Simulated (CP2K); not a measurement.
# GFN1-xTB run of C2H3F (SMILES C=CF)

Aim: the vertical ionisation energy of C2H3F at GFN1-xTB, from 2 runs. 

The results are computed with CP2K 2026.2.

3 further runs of the same task are left out: 3 set aside as unsound or not needed.

### 1 The system as given

The species is C2H3F (6 atoms), meant as a singlet with charge 0. As SMILES, `C=CF`. The shape is that of a PBE0-D4/def2-TZVP optimisation.

Bond lengths: C1–C2 1.316 Å, C2–F3 1.336 Å, C1–H4 1.082 Å, C1–H5 1.081 Å, C2–H6 1.084 Å. Angles: C1–C2–F3 122.3°, C1–C2–H6 125.7°, F3–C2–H6 112.0°, C2–C1–H4 121.6°, C2–C1–H5 119.2°, H4–C1–H5 119.2°.

### 2 The energy at GFN1-xTB

File molecule.xyz:

```xyz
6

C     -0.536200     0.076400    -0.442800
C      0.490000    -0.016300     0.376600
F      0.966200    -1.192400     0.795500
H     -1.043900    -0.803300    -0.816600
H     -0.880200     1.054100    -0.749700
H      1.046100     0.817400     0.790700
```

File qs.inp:

```
&FORCE_EVAL
   METHOD Quickstep
   &DFT
      CHARGE 0
      MULTIPLICITY 1
      &QS
         METHOD XTB
         EPS_DEFAULT 1.0E-10
         &XTB
            GFN_TYPE TBLITE
            &TBLITE
               METHOD GFN1
            &END
            CHECK_ATOMIC_CHARGES F
         &END
      &END
      ! no periodic images
      &POISSON
         PERIODIC NONE
         POISSON_SOLVER ANALYTIC
      &END
      ! self-consistent field
      &SCF
         SCF_GUESS ATOMIC
         EPS_SCF 1.0E-07
         MAX_SCF 150
         ADDED_MOS 8
         &DIAGONALIZATION
            ALGORITHM STANDARD
         &END
         &MIXING
            METHOD DIRECT_P_MIXING
            ALPHA 0.4
         &END
         &SMEAR ON
            METHOD FERMI_DIRAC
            ELECTRONIC_TEMPERATURE [K] 300
         &END
      &END
      ! extra output
      &PRINT
         &MOMENTS
            PERIODIC F
            REFERENCE COM
            MAX_MOMENT 1
         &END
         &MO ON
            ENERGIES T
            OCCUPATION_NUMBERS T
            NDIGITS 6
            &EACH
               QS_SCF 0
            &END
            ADD_LAST NUMERIC
         &END
         &HIRSHFELD OFF
         &END
      &END
   &END
   &SUBSYS
      ! box in angstrom
      &CELL
         ABC [angstrom] 18.1 18.2 17.6
         PERIODIC NONE
      &END
      &TOPOLOGY
         COORD_FILE_NAME molecule.xyz
         COORD_FILE_FORMAT XYZ
         &CENTER_COORDINATES
         &END
      &END
   &END
&END

&GLOBAL
   PROJECT qs
   RUN_TYPE ENERGY
   PRINT_LEVEL MEDIUM
&END
```

The run is started by

```bash
$ OMP_NUM_THREADS=1 cp2k.psmp -i qs.inp > qs.out 2>&1
```

Standard output:

```text
CP2K| version string:                                       CP2K version 2026.2
[...]
 GLOBAL| Method name                                                        CP2K
[...]
 GLOBAL| Run type                                                         ENERGY
[...]
                             - Atoms:                                          6
[...]
                             - Spherical basis functions:                     18
[...]
 Number of electrons:                                                         18
[...]
  *** SCF run converged in    11 steps ***
[...]
  Fermi energy:                                                -0.28324908950224
[...]
 TB_DIPOLE| Moment [Debye]         -0.60688426       1.50103833      -0.53387792
 TB_DIPOLE| Derivative [a.u.]       0.00000000       0.00000000       0.00000000
[...]
 ENERGY| Total FORCE_EVAL ( QS ) energy [hartree]            -10.949164445185867
[...]
```

Run time: 1.1 s. Hardware: 1 thread of Intel Xeon Platinum 8375C at 2.90GHz (Ice Lake), shared host; peak memory 0.19 GiB.

### 3 The doublet cation, same level

molecule.xyz is that of step 2.

File calc.inp:

```
&GLOBAL
  PROJECT_NAME calc
  RUN_TYPE ENERGY
  PRINT_LEVEL MEDIUM
&END GLOBAL
&FORCE_EVAL
  METHOD Quickstep
  &DFT
    CHARGE 1
    MULTIPLICITY 2
    UKS T
    &QS
      METHOD XTB
      EPS_DEFAULT 1.0E-10
      &XTB
        GFN_TYPE TBLITE
        &TBLITE
          METHOD GFN1
        &END TBLITE
        CHECK_ATOMIC_CHARGES F
      &END XTB
    &END QS
    &POISSON
      PERIODIC NONE
      POISSON_SOLVER ANALYTIC
    &END POISSON
    ! SCF settings
    &SCF
      SCF_GUESS ATOMIC
      EPS_SCF 1.0E-07
      MAX_SCF 150
      ADDED_MOS 8
      &DIAGONALIZATION
        ALGORITHM STANDARD
      &END DIAGONALIZATION
      &MIXING
        METHOD DIRECT_P_MIXING
        ALPHA 0.4
      &END MIXING
      &SMEAR ON
        METHOD FERMI_DIRAC
        ELECTRONIC_TEMPERATURE [K] 300
        FIXED_MAGNETIC_MOMENT 1.0
      &END SMEAR
    &END SCF
    &PRINT
      &MOMENTS
        PERIODIC F
        REFERENCE COM
        MAX_MOMENT 1
      &END MOMENTS
      &MO ON
        ENERGIES T
        OCCUPATION_NUMBERS T
        NDIGITS 6
        &EACH
          QS_SCF 0
        &END EACH
        ADD_LAST NUMERIC
      &END MO
      &HIRSHFELD OFF
      &END HIRSHFELD
    &END PRINT
  &END DFT
  ! structure
  &SUBSYS
    ! box in angstrom
    &CELL
      ABC [angstrom] 18.1 18.2 17.6
      PERIODIC NONE
    &END CELL
    &TOPOLOGY
      COORD_FILE_NAME molecule.xyz
      COORD_FILE_FORMAT XYZ
      &CENTER_COORDINATES
      &END CENTER_COORDINATES
    &END TOPOLOGY
  &END SUBSYS
&END FORCE_EVAL
```

The run is started by

```bash
$ OMP_NUM_THREADS=1 cp2k.psmp -i calc.inp > calc.out 2>&1
```

Standard output:

```text
CP2K| version string:                                       CP2K version 2026.2
[...]
 GLOBAL| Method name                                                        CP2K
[...]
 GLOBAL| Run type                                                         ENERGY
[...]
                             - Atoms:                                          6
[...]
                             - Spherical basis functions:                     18
[...]
 Number of electrons:                                                          9
[...]
  *** SCF run converged in    19 steps ***
[...]
  Fermi energy:                                                -0.70042188088079
[...]
 TB_DIPOLE| Moment [Debye]         -2.18446098       3.29212805      -1.84963680
 TB_DIPOLE| Derivative [a.u.]       0.00000000       0.00000000       0.00000000
[...]
 ENERGY| Total FORCE_EVAL ( QS ) energy [hartree]            -10.341127326120345
[...]
```

Wall time 1.1 s (1 thread of Intel Xeon Platinum 8375C at 2.90GHz (Ice Lake), shared host); peak memory 0.19 GiB.

### 4 Results

At GFN1-xTB:

| quantity | value |
| --- | --- |
| singlet C2H3F: total energy | -10.94916 Eh |
| singlet C2H3F: dipole moment (from atomic charges alone) | 1.70 D |
| singlet C2H3F: HOMO energy | -12.31 eV |
| singlet C2H3F: LUMO energy | -6.81 eV |
| singlet C2H3F: HOMO–LUMO gap | 5.49 eV |
| singlet C2H3F: dispersion energy | -2.56 kJ/mol |
| doublet cation: total energy | -10.34113 Eh |
| doublet cation: HOMO energy (highest over α and β) | -21.37 eV |
| doublet cation: LUMO energy (lowest over α and β) | -20.83 eV |
| doublet cation: dispersion energy | -2.56 kJ/mol |
| vertical ionisation energy (to the doublet cation) | 16.546 eV |

What this shows: The vertical ionisation energy comes to 16.55 eV (382 kcal/mol). xTB total energies overstate such differences by several eV unless an empirical shift is taken off; none is applied here. The dipole (singlet C2H3F) comes from point charges on the atoms alone, without atomic dipoles, so it is partial.
